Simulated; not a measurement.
## Chalcopyrite CdSnP2: smallest direct gap on the k points sampled by level of theory

No measured value is used here.

```
level (code)                   value (eV)  cell (Å³/atom)
-----------------------------  ----------  --------------
LDA+SOC                     0.21           25.06
PBE+SOC                     0.25           26.17
RPBE                        0.23           27.02
PBE-D3(BJ)                  0.42           25.22
PBEsol-D3(BJ)         (withheld)           24.32
r²SCAN-D4             (withheld)           25.24
r²SCAN+rVV10          (withheld)           25.23
B3LYP (VWN-RPA form)        1.36           25.06
PBE0                        1.76           25.06
```

Question: What belongs in the gaps?

Answer: 
- PBEsol-D3(BJ), value (eV): 0.49
- r²SCAN-D4, value (eV): 0.84
- r²SCAN+rVV10, value (eV): 0.81

Computed values are for a static lattice. Spin–orbit coupling is included only where a level's name says +SOC; with heavier elements it mostly lowers gaps and can invert bands.  PBE+SOC, RPBE, PBE-D3(BJ), PBEsol-D3(BJ), r²SCAN-D4, r²SCAN+rVV10: the relaxation could not lower the start's symmetry, so the cell can be a saddle point above a distorted one. Values are at the level's own equilibrium cell; LDA+SOC at a fixed cell, not relaxed at this level and not confirmed as the measured one; B3LYP (VWN-RPA form) at a fixed cell, not relaxed at this level and not confirmed as the measured one; PBE0 at a fixed cell, not relaxed at this level and not confirmed as the measured one. Cutoffs and k meshes differ between the levels. The program's density-functional and Hartree–Fock values are scalar-relativistic unless marked +SOC, with PAW data made under PBE.
